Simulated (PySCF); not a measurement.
PySCF input (PW6B95/def2-TZVPD):

```python
from pyscf import gto, scf, dft

mol = gto.M(
    atom='''
    C    -0.01841796   -0.01463781   -0.58537806
    O     0.13896265    0.04111335    0.57449014
    H    -1.00119339   -0.24107996   -1.08365280
    ''',
    basis='def2-tzvpd',
    charge=0,
    spin=1,
    verbose=4,
)

mf = dft.UKS(mol, xc='pw6b95').density_fit(auxbasis='def2-universal-jkfit')
mf.grids.level = 3
mf.conv_tol = 1e-9
mf.max_cycle = 100
mf.max_memory = 1500
mf.kernel()
if not mf.converged:
    mf = mf.newton()
    mf.kernel(mf.make_rdm1())
for _ in range(2):
    mo, _, stable, _ = mf.stability(return_status=True)
    if stable:
        break
    mf.kernel(mf.make_rdm1(mo, mf.mo_occ))
mf.analyze()
```

End of the output:

```
Extra cycle  E= -114.032364942924  delta_E= -7.85e-11  |g|= 7.97e-06  |ddm|= 1.04e-05
converged SCF energy = -114.032364942924  <S^2> = 0.75344206  2S+1 = 2.0034391
uhf_internal: lowest eigs of H = [0.15968659 0.35754878 0.39251136]
<class 'pyscf.df.df_jk.DFUKS'> wavefunction is stable in the internal stability analysis
**** SCF Summaries ****
Total Energy =                        -114.032364942924076
Nuclear Repulsion Energy =              26.581947059442527
One-electron Energy =                 -207.345636296261716
Two-electron Energy =                   66.731324293895099
Two-electron Coulomb Energy =           81.169826115070137
DFT Exchange-Correlation Energy =      -14.438501821175041
HOMO-LUMO gap [eV] =                     4.422156449935342
**** MO energy ****
                             alpha | beta                alpha | beta
MO #1   energy= -19.3663339060988  | -19.3575247151638  occ= 1 | 1
MO #2   energy= -10.4029938204741  | -10.3932501171822  occ= 1 | 1
MO #3   energy= -1.15186650773708  | -1.1343518511278   occ= 1 | 1
MO #4   energy= -0.646538941817337 | -0.617296926224586 occ= 1 | 1
MO #5   energy= -0.531677140436948 | -0.50653377643669  occ= 1 | 1
MO #6   energy= -0.469645361687832 | -0.454452026989465 occ= 1 | 1
MO #7   energy= -0.463026915273708 | -0.414702070575039 occ= 1 | 1
MO #8   energy= -0.239883992022079 | -0.0773727385826142 occ= 1 | 0
MO #9   energy= -0.0482121999211458 | -0.0324493117243883 occ= 0 | 0
MO #10  energy= 0.0153701282070173 | 0.0222492499340916 occ= 0 | 0
MO #11  energy= 0.059510625101987  | 0.0639155806031785 occ= 0 | 0
MO #12  energy= 0.069346069159371  | 0.0778399090243978 occ= 0 | 0
MO #13  energy= 0.0753667228955859 | 0.078504137979536  occ= 0 | 0
MO #14  energy= 0.112743890897647  | 0.115850389758538  occ= 0 | 0
MO #15  energy= 0.128866267452223  | 0.143033281795585  occ= 0 | 0
MO #16  energy= 0.176625602970099  | 0.182269740483598  occ= 0 | 0
MO #17  energy= 0.192550561442015  | 0.198588387515282  occ= 0 | 0
MO #18  energy= 0.215336380998218  | 0.219268801990609  occ= 0 | 0
MO #19  energy= 0.231521987830263  | 0.244787949429536  occ= 0 | 0
MO #20  energy= 0.260346899790552  | 0.26791731301935   occ= 0 | 0
MO #21  energy= 0.292561827311921  | 0.299074097766518  occ= 0 | 0
MO #22  energy= 0.313987457039522  | 0.316549851498926  occ= 0 | 0
MO #23  energy= 0.330644106629864  | 0.339542000815577  occ= 0 | 0
MO #24  energy= 0.352170283928535  | 0.362050939131372  occ= 0 | 0
MO #25  energy= 0.357284589922312  | 0.366343177579846  occ= 0 | 0
MO #26  energy= 0.379956122982517  | 0.387349114225341  occ= 0 | 0
MO #27  energy= 0.404535786223967  | 0.418336114818654  occ= 0 | 0
MO #28  energy= 0.434697550151665  | 0.438685205728948  occ= 0 | 0
MO #29  energy= 0.486068180849851  | 0.487898900133775  occ= 0 | 0
MO #30  energy= 0.505690340621371  | 0.508378711028224  occ= 0 | 0
MO #31  energy= 0.515454017814449  | 0.520671038838858  occ= 0 | 0
MO #32  energy= 0.55314332028864   | 0.563720796929388  occ= 0 | 0
MO #33  energy= 0.653987102048912  | 0.667057938949284  occ= 0 | 0
MO #34  energy= 0.705882514506527  | 0.721087650222792  occ= 0 | 0
MO #35  energy= 0.793174620969256  | 0.808119756284356  occ= 0 | 0
MO #36  energy= 0.805777352606961  | 0.810383979062931  occ= 0 | 0
MO #37  energy= 0.827114673069954  | 0.833809047192013  occ= 0 | 0
MO #38  energy= 0.844677079178246  | 0.865656426678662  occ= 0 | 0
MO #39  energy= 0.921419300343256  | 0.933509337109882  occ= 0 | 0
MO #40  energy= 0.99260789759884   | 1.00385011016221   occ= 0 | 0
MO #41  energy= 1.01138450547651   | 1.01650316177716   occ= 0 | 0
MO #42  energy= 1.09061077496751   | 1.11175695516477   occ= 0 | 0
MO #43  energy= 1.20976457001312   | 1.22275120798493   occ= 0 | 0
MO #44  energy= 1.52065293647737   | 1.5615779804134    occ= 0 | 0
MO #45  energy= 1.54879362855083   | 1.56412240326309   occ= 0 | 0
MO #46  energy= 1.63134794756421   | 1.64020031388448   occ= 0 | 0
MO #47  energy= 1.66107274115      | 1.67610173255306   occ= 0 | 0
MO #48  energy= 1.75702521013297   | 1.77668949202192   occ= 0 | 0
MO #49  energy= 1.8305463053824    | 1.84890463394371   occ= 0 | 0
MO #50  energy= 1.89692734286112   | 1.90459456751729   occ= 0 | 0
MO #51  energy= 1.91320243193922   | 1.92068155595935   occ= 0 | 0
MO #52  energy= 1.94716596288541   | 1.96413009678941   occ= 0 | 0
MO #53  energy= 2.21389396379389   | 2.23551212085351   occ= 0 | 0
MO #54  energy= 2.28643071872617   | 2.3011952520875    occ= 0 | 0
MO #55  energy= 2.32516120938093   | 2.34191274506715   occ= 0 | 0
MO #56  energy= 2.57991633712916   | 2.60610199299463   occ= 0 | 0
MO #57  energy= 2.68819943493901   | 2.71573755230677   occ= 0 | 0
MO #58  energy= 2.75664900546939   | 2.78237692394264   occ= 0 | 0
MO #59  energy= 2.77847984215782   | 2.78475512741971   occ= 0 | 0
MO #60  energy= 2.9234063739556    | 2.95842003555438   occ= 0 | 0
MO #61  energy= 3.00013920678697   | 3.03190163271708   occ= 0 | 0
MO #62  energy= 3.0101431517643    | 3.03323793399206   occ= 0 | 0
MO #63  energy= 3.10125105754261   | 3.11492484544861   occ= 0 | 0
MO #64  energy= 3.10839021523751   | 3.14036666140111   occ= 0 | 0
MO #65  energy= 3.13313008564072   | 3.16023134273076   occ= 0 | 0
MO #66  energy= 3.1893581019896    | 3.20514936479287   occ= 0 | 0
MO #67  energy= 3.28944337767001   | 3.31581941273643   occ= 0 | 0
MO #68  energy= 3.59980140608348   | 3.61037077812305   occ= 0 | 0
MO #69  energy= 3.69389631013443   | 3.71986856321177   occ= 0 | 0
MO #70  energy= 3.84664276882939   | 3.87040396861375   occ= 0 | 0
MO #71  energy= 4.22930826062927   | 4.2463213966364    occ= 0 | 0
MO #72  energy= 4.36613052603762   | 4.37823198142539   occ= 0 | 0
MO #73  energy= 5.10800918696206   | 5.12244163022672   occ= 0 | 0
MO #74  energy= 5.11931599733706   | 5.13337741385278   occ= 0 | 0
MO #75  energy= 5.48227670715918   | 5.4936493450281    occ= 0 | 0
MO #76  energy= 5.57184794517374   | 5.58449514948473   occ= 0 | 0
MO #77  energy= 6.11365230468076   | 6.1193441181718    occ= 0 | 0
MO #78  energy= 6.18702620483275   | 6.20874912295649   occ= 0 | 0
MO #79  energy= 6.37663730572228   | 6.40036891351114   occ= 0 | 0
MO #80  energy= 6.38968139346475   | 6.4073031133127    occ= 0 | 0
MO #81  energy= 6.3995899683536    | 6.41717380427667   occ= 0 | 0
MO #82  energy= 6.72432535144091   | 6.72827074423142   occ= 0 | 0
MO #83  energy= 6.74376334168847   | 6.76461244500207   occ= 0 | 0
MO #84  energy= 7.10949121078863   | 7.11868913319483   occ= 0 | 0
MO #85  energy= 22.37421434044     | 22.3875838045133   occ= 0 | 0
MO #86  energy= 43.8189998956918   | 43.8269862898571   occ= 0 | 0

To work with the spin densities directly, `use mulliken_meta_spin()` only printing them here.

 ** Mulliken spin pop alpha/beta on meta-lowdin orthogonal AOs **
 ** Mulliken Spin Density (per AO)  **
spin_pop of  0 C 1s       -0.00000
spin_pop of  0 C 2s        0.15231
spin_pop of  0 C 3s        0.00607
spin_pop of  0 C 4s        0.00002
spin_pop of  0 C 5s        0.00001
spin_pop of  0 C 6s        0.00001
spin_pop of  0 C 2px       0.27920
spin_pop of  0 C 2py       0.02658
spin_pop of  0 C 2pz       0.12954
spin_pop of  0 C 3px       0.00198
spin_pop of  0 C 3py       0.00028
spin_pop of  0 C 3pz       0.00081
spin_pop of  0 C 4px       0.00041
[...]
```

It need not be the lowest isomer of its formula.
